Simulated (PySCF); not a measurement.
Compound: 3-chloropropanoic acid, C₃H₅ClO₂.
Cartesian coordinates in Å at the PBE0-D3(BJ)/def2-SVP level; atoms count from 1:
```xyz
11
C3H5ClO2 angstrom
O      1.4142    0.6010    0.8597
C      1.1223   -0.1584   -0.0267
O      2.0030   -0.9901   -0.5925
C     -0.2473   -0.2916   -0.6350
C     -1.2533    0.6052    0.0503
Cl    -2.8593    0.4476   -0.7120
H      2.8523   -0.8372   -0.1495
H     -0.5559   -1.3479   -0.5865
H     -0.1754   -0.0527   -1.7087
H     -1.3605    0.3476    1.1119
H     -0.9536    1.6590   -0.0112
```

Computed with PySCF at B3LYP/def2-SVPD, non-relativistic, on one gas-phase PBE0-D3(BJ)/def2-SVP geometry that isn't relaxed in the solvent. The solvent is an IEF-PCM continuum (Bondi radii, 1.10 Å for H, scaled by 1.2), and excitations are vertical TDDFT with non-equilibrium linear response and a frozen core. Specific hydrogen bonds and non-electrostatic terms are outside this model.

| run | E − E(gas) (kcal/mol) | HOMO (eV) | HOMO–LUMO gap (eV) | dipole (D) | lowest singlet (eV) | static polarisability (au) |
| --- | --- | --- | --- | --- | --- | --- |
| gas | 0.00 | -8.25 | 7.64 | 1.95 | 5.88 | 59.3 |
| P | -3.22 | -8.21 | 7.70 | 2.18 | 5.92 | 65.6 |
| Q | -7.79 | -8.18 | 7.79 | 2.53 | 6.00 | 77.3 |

Task: The runs were made in cyclohexane and methanol. Which run belongs to which solvent?

Result: P = cyclohexane, Q = methanol. The dielectric constants are 2.017 (cyclohexane), 32.61 (methanol), and the energy falls further as ε rises. The optical constants n² used for the excitations are 2.04, 1.77 in the same order. In this model the ground state sees the solvent through ε alone.

Task: How constant is the ratio of the lowering to (ε − 1)/(2ε + 1)?

Result: 
| solvent | (ε − 1)/(2ε + 1) | E − E(gas) (kcal/mol) | ratio (kcal/mol) | polarisation term (kcal/mol) |
| --- | --- | --- | --- | --- |
| cyclohexane | 0.202 | -3.22 | -15.9 | -3.37 |
| methanol | 0.477 | -7.79 | -16.3 | -8.72 |

The ratio changes by +2.4 % in size from cyclohexane to methanol. The polarisation term is half the interaction of the solute with the induced surface charges.

Cost: 3 timed runs behind this (TDDFT B3LYP/def2-SVPD; inputs of 11 atoms) took 26 to 32 s of wall time each, on one thread (processor not recorded).
